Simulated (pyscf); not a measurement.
H₃Si–SiH(SiH₃)–GeH(SiH₃)–SiH₃ → H₃Si–Ge:–Si(SiH₃)(SiH₃)–SiH₃ [singlet] + hydrogen (H₂), a multi-bond step (singlet surface; H–Si, Ge–Si, Ge–H broken, Si–Si, H–H formed). Structures and frequencies: ωB97X-D3(BJ)/def2-SVP in PySCF. Energies in eV from the reactant's lowest minimum found.

AM1 to PM7: differences of heats of formation from MOPAC. 

### Question
Quick PM3 single points give ΔE‡ = 1.15 eV and ΔE = +0.58 eV. What does ωB97M-D3(BJ)/def2-TZVP give, and how far is the quick result from it?

### Answer
ωB97M-D3(BJ)/def2-TZVP gives ΔE‡ = 2.75 eV and ΔE = +1.60 eV. PM3 lies 1.60 eV under it in the barrier and 1.02 eV under it in the reaction energy, so on this step it does not hold to within 0.13 eV. ωB97M-D3(BJ)/def2-TZVP has limits of its own. On the product side the descent ends in H₂ beside the germylene (not fully relaxed), 0.06 eV under the separated species and 1.29 eV under the saddle at ωB97X-D3(BJ)/def2-TZVP. The Ge–Si bond counted as broken persists there as a longer contact inside the germylene, not between it and H₂. At the saddle there is also a short H–Si contact that neither side keeps. At ωB97X-D3(BJ) the barrier from the zero used here is 2.87 eV. One saddle was located; it need not be the lowest between these sides. In the def2 sets elements up to Kr have no core potential.
